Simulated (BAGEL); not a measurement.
# C6H4 (benzyne): levels of theory compared

Aim: a comparison of 3 runs (B3LYP/6-31G*, PBE0/6-31G*, RI-MP2/6-31G*) of C6H4 (benzyne). 

The calculation is run with BAGEL 1.2.2.

1 further run of the same task is left out (set aside as unsound or not needed). Runs told in other sessions of the task aren't counted.

## Step 1: Starting point

The species is C6H4 (10 atoms), meant as a singlet with charge 0. SMILES: `c1ccccc#1`. Geometry: relaxed at PBE0-D4/def2-TZVP.

Bond lengths: C1–C2 1.375 Å, C2–C3 1.404 Å, C3–C4 1.398 Å, C4–C5 1.404 Å, C1–C6 1.241 Å, C5–C6 1.375 Å, C2–H7 1.082 Å, C3–H8 1.085 Å, C4–H9 1.085 Å, C5–H10 1.082 Å. Some angles: C1–C2–C3 109.9°, C2–C1–C6 127.4°, C2–C3–C4 122.6°, C3–C4–C5 122.6°, C4–C5–C6 109.9°, C1–C6–C5 127.4°, C1–C2–H7 127.4°, C3–C2–H7 122.6°, C2–C3–H8 118.6°, C4–C3–H8 118.8°. 

## Step 2: The energy at B3LYP/6-31G(d) (density fitting with cc-pvqz-jkfit, spherical functions) (run 1)

The input, calc.json:

```json
{ "bagel" : [

{
  "title" : "molecule",
  "basis" : "6-31gs.json",
  "df_basis" : "cc-pvqz-jkfit",
  "angstrom" : true,
  "geometry" : [
    { "atom" : "C", "xyz" : [    0.235980,   -0.225930,   -1.624590 ] },
    { "atom" : "C", "xyz" : [    0.190400,   -1.300510,   -0.768110 ] },
    { "atom" : "C", "xyz" : [   -0.017950,   -0.855810,    0.546950 ] },
    { "atom" : "C", "xyz" : [   -0.151610,    0.496540,    0.873120 ] },
    { "atom" : "C", "xyz" : [   -0.088140,    1.517210,   -0.088510 ] },
    { "atom" : "C", "xyz" : [    0.117310,    0.974710,   -1.335060 ] },
    { "atom" : "H", "xyz" : [    0.293860,   -2.347740,   -1.020290 ] },
    { "atom" : "H", "xyz" : [   -0.077290,   -1.593360,    1.340940 ] },
    { "atom" : "H", "xyz" : [   -0.310940,    0.770620,    1.911100 ] },
    { "atom" : "H", "xyz" : [   -0.191620,    2.564260,    0.164440 ] }
  ]
},
{ "title" : "ks", "xc_func" : "b3lyp" },
{ "title" : "print", "file" : "orbitals.molden", "orbitals" : true }

]}
```

The basis set 6-31G* is read from a file made from the Basis Set Exchange's data (not shown).

The run is started by

```sh
$ BAGEL_NUM_THREADS=1 BAGEL calc.json > calc.out
```

Log:

```text
* using 1 threads per process

  ===============================================================
  ===============================================================

  *** Geometry ***

  { "atom" : "C", "xyz" : [      0.445938,     -0.426946,     -3.070030 ] },
  { "atom" : "C", "xyz" : [      0.359804,     -2.457608,     -1.451518 ] },
  { "atom" : "C", "xyz" : [     -0.033921,     -1.617247,      1.033586 ] },
  { "atom" : "C", "xyz" : [     -0.286501,      0.938325,      1.649958 ] },
  { "atom" : "C", "xyz" : [     -0.166560,      2.867111,     -0.167260 ] },
  { "atom" : "C", "xyz" : [      0.221684,      1.841935,     -2.522898 ] },
  { "atom" : "H", "xyz" : [      0.555315,     -4.436586,     -1.928069 ] },
  { "atom" : "H", "xyz" : [     -0.146057,     -3.011014,      2.534009 ] },
  { "atom" : "H", "xyz" : [     -0.587591,      1.456261,      3.611456 ] },
  { "atom" : "H", "xyz" : [     -0.362109,      4.845749,      0.310747 ] },

  Number of auxiliary basis functions:      840

  Since a DF basis is specified, we compute 2- and 3-index integrals:
    o Being stored without compression. Storage requirement is 0.057 GB

  Number of basis functions:       92
  Number of electrons      :       40

    * METHOD: MOLECULE                             0.85

  *** Kohn-Sham DFT ***

    * Removing 21685 points whose weight is below 1.00e-10
    * Grid points: 127375

  === Nuclear Repulsion ===
   188.6090414217

       - DIIS with orbital gradients will be used.

  === KS iteration (b3lyp / 6-31gs.json) ===
      0       -198.50110265          0.16545714           0.47
      1       -197.40653531          0.11921867           0.45
      2       -196.25293793          0.17256730           0.45
      3       -220.13372846          0.12877582           0.45
      4       -223.56501873          0.09996157           0.45
      5       -229.54392591          0.05100416           0.45
[... 13 lines of this table left out ...]
     19       -230.90420159          0.00000003           0.46
     20       -230.90420159          0.00000000           0.46
    * SCF iteration converged.

    * Permanent dipole moment:
           (    0.064471,     0.136787,    -0.540309) a.u.

    * METHOD: KS                                  10.41

    * METHOD: PRINT                                0.02

  ===============================================================
```

Wall time 11 s (1 thread of Arm Neoverse V1, shared host); peak memory 0.55 GiB.

## Step 3: A single-point energy at PBE0/6-31G(d) (density fitting with cc-pvqz-jkfit, spherical functions) (run 2)

The input, input.json:

```json
{ "bagel": [

{
  "title": "molecule",
  "basis": "6-31gs.json",
  "df_basis": "cc-pvqz-jkfit",
  "angstrom": "true",
  "geometry": [
    { "atom": "C", "xyz": [    0.235980,   -0.225930,   -1.624590 ] },
    { "atom": "C", "xyz": [    0.190400,   -1.300510,   -0.768110 ] },
    { "atom": "C", "xyz": [   -0.017950,   -0.855810,    0.546950 ] },
    { "atom": "C", "xyz": [   -0.151610,    0.496540,    0.873120 ] },
    { "atom": "C", "xyz": [   -0.088140,    1.517210,   -0.088510 ] },
    { "atom": "C", "xyz": [    0.117310,    0.974710,   -1.335060 ] },
    { "atom": "H", "xyz": [    0.293860,   -2.347740,   -1.020290 ] },
    { "atom": "H", "xyz": [   -0.077290,   -1.593360,    1.340940 ] },
    { "atom": "H", "xyz": [   -0.310940,    0.770620,    1.911100 ] },
    { "atom": "H", "xyz": [   -0.191620,    2.564260,    0.164440 ] }
  ]
},
{ "title": "ks", "xc_func": "pbe0" },
{ "title": "print", "file": "orbitals.molden", "orbitals": "true" }

]}
```

The basis set 6-31G* is read from a file made from the Basis Set Exchange's data (not shown).

The run is started by

```sh
$ BAGEL_NUM_THREADS=1 BAGEL input.json > input.out
```

Log:

```text
* using 1 threads per process

  ===============================================================
  ===============================================================

  *** Geometry ***

  { "atom" : "C", "xyz" : [      0.445938,     -0.426946,     -3.070030 ] },
  { "atom" : "C", "xyz" : [      0.359804,     -2.457608,     -1.451518 ] },
  { "atom" : "C", "xyz" : [     -0.033921,     -1.617247,      1.033586 ] },
  { "atom" : "C", "xyz" : [     -0.286501,      0.938325,      1.649958 ] },
  { "atom" : "C", "xyz" : [     -0.166560,      2.867111,     -0.167260 ] },
  { "atom" : "C", "xyz" : [      0.221684,      1.841935,     -2.522898 ] },
  { "atom" : "H", "xyz" : [      0.555315,     -4.436586,     -1.928069 ] },
  { "atom" : "H", "xyz" : [     -0.146057,     -3.011014,      2.534009 ] },
  { "atom" : "H", "xyz" : [     -0.587591,      1.456261,      3.611456 ] },
  { "atom" : "H", "xyz" : [     -0.362109,      4.845749,      0.310747 ] },

  Number of auxiliary basis functions:      840

  Since a DF basis is specified, we compute 2- and 3-index integrals:
    o Being stored without compression. Storage requirement is 0.057 GB

  Number of basis functions:       92
  Number of electrons      :       40

    * METHOD: MOLECULE                             0.85

  *** Kohn-Sham DFT ***

    * Removing 21685 points whose weight is below 1.00e-10
    * Grid points: 127375

  === Nuclear Repulsion ===
   188.6090414217

       - DIIS with orbital gradients will be used.

  === KS iteration (pbe0 / 6-31gs.json) ===
      0       -198.15588129          0.16504647           0.46
      1       -197.19938421          0.12031544           0.44
      2       -196.43991577          0.17236754           0.44
      3       -220.09064118          0.12748616           0.45
      4       -223.86763253          0.09616883           0.44
      5       -229.47684806          0.04678211           0.45
[... 13 lines of this table left out ...]
     19       -230.62392539          0.00000002           0.44
     20       -230.62392539          0.00000000           0.44
    * SCF iteration converged.

    * Permanent dipole moment:
           (    0.068958,     0.146308,    -0.577932) a.u.

    * METHOD: KS                                  10.14

    * METHOD: PRINT                                0.02

  ===============================================================
```

It took 11 s on 1 thread of Arm Neoverse V1, shared host; peak memory 0.55 GiB.

## Step 4: The energy at RI-MP2/6-31G(d) (density fitting with cc-pvqz-jkfit, spherical functions) (run 3)

The input, mp2.json:

```json
{ "bagel": [

{
  "title": "molecule",
  "basis": "6-31gs.json",
  "df_basis": "cc-pvqz-jkfit",
  "angstrom": true,
  "geometry": [
    { "atom": "C", "xyz": [    0.235980,   -0.225930,   -1.624590 ] },
    { "atom": "C", "xyz": [    0.190400,   -1.300510,   -0.768110 ] },
    { "atom": "C", "xyz": [   -0.017950,   -0.855810,    0.546950 ] },
    { "atom": "C", "xyz": [   -0.151610,    0.496540,    0.873120 ] },
    { "atom": "C", "xyz": [   -0.088140,    1.517210,   -0.088510 ] },
    { "atom": "C", "xyz": [    0.117310,    0.974710,   -1.335060 ] },
    { "atom": "H", "xyz": [    0.293860,   -2.347740,   -1.020290 ] },
    { "atom": "H", "xyz": [   -0.077290,   -1.593360,    1.340940 ] },
    { "atom": "H", "xyz": [   -0.310940,    0.770620,    1.911100 ] },
    { "atom": "H", "xyz": [   -0.191620,    2.564260,    0.164440 ] }
  ]
},
{
  "title": "hf"
},
{
  "title": "mp2",
  "ncore": 6
}

]}
```

The basis set 6-31G* is read from a file made from the Basis Set Exchange's data (not shown).

The run is started by

```sh
$ BAGEL_NUM_THREADS=1 BAGEL mp2.json > mp2.out
```

Log:

```text
* using 1 threads per process

  ===============================================================
  ===============================================================

  *** Geometry ***

  { "atom" : "C", "xyz" : [      0.445938,     -0.426946,     -3.070030 ] },
  { "atom" : "C", "xyz" : [      0.359804,     -2.457608,     -1.451518 ] },
  { "atom" : "C", "xyz" : [     -0.033921,     -1.617247,      1.033586 ] },
[... 6 lines of this table left out ...]
  { "atom" : "H", "xyz" : [     -0.362109,      4.845749,      0.310747 ] },

  Number of auxiliary basis functions:      840

  Since a DF basis is specified, we compute 2- and 3-index integrals:
    o Being stored without compression. Storage requirement is 0.057 GB

  Number of basis functions:       92
  Number of electrons      :       40

    * METHOD: MOLECULE                             0.85

  *** RHF ***

  === Nuclear Repulsion ===
   188.6090414217

      * DIIS with orbital gradients will be used.

  === RHF iteration (6-31gs.json) ===
      0       -229.26222387          0.01317877           0.14
      1       -229.37110313          0.00470917           0.14
      2       -229.38350881          0.00157224           0.14
[... 11 lines of this table left out ...]
     14       -229.38539358          0.00000001           0.14
    * SCF iteration converged.

    * Permanent dipole moment:
           (    0.072221,     0.153260,    -0.605274) a.u.

    * METHOD: HF                                   2.33

  *** RHF ***

  === Nuclear Repulsion ===
   188.6090414217

      * DIIS with orbital gradients will be used.

  === RHF iteration (6-31gs.json) ===
      0       -229.38539358          0.00000001           0.14
    * SCF iteration converged.

    * Permanent dipole moment:
           (    0.072221,     0.153261,    -0.605273) a.u.

  === DF-MP2 calculation ===

    * freezing 6 orbitals
    * 3-index integral transformation done
    * assembly done

      MP2 correlation energy:   -0.7656413356      0.11

      MP2 total energy:       -230.1510349134

    * METHOD: MP2                                  0.41

  ===============================================================
```

Run time: 3.9 s. Hardware: 1 thread of Arm Neoverse V1, shared host; peak memory 0.2 GiB.

## Step 5: The series

| run | level | frozen core orbitals | energy (Eh) | dipole moment (D) | HOMO energy (eV) | LUMO energy (eV) | wall time |
| --- | --- | --- | --- | --- | --- | --- | --- |
| 1 | B3LYP/6-31G* (density fitting with cc-pvqz-jkfit, spherical functions) | – | -230.904202 | 1.43 | -7.04 | -1.78 | 11 s |
| 2 | PBE0/6-31G* (density fitting with cc-pvqz-jkfit, spherical functions) | – | -230.623925 | 1.53 | -7.32 | -1.62 | 11 s |
| 3 | RI-MP2/6-31G* (density fitting with cc-pvqz-jkfit, spherical functions) | 6 | -230.151035 | – | – | – | 3.9 s |

## Step 6: Results

| quantity | value |
| --- | --- |
| run 3: total energy | -230.15103 Eh |
| run 3: correlation energy (6 core orbitals frozen) | -765.6 mEh |

In words: Totals of different functionals can't be ranked against each other. All runs together took 27 s, the longest 11 s.
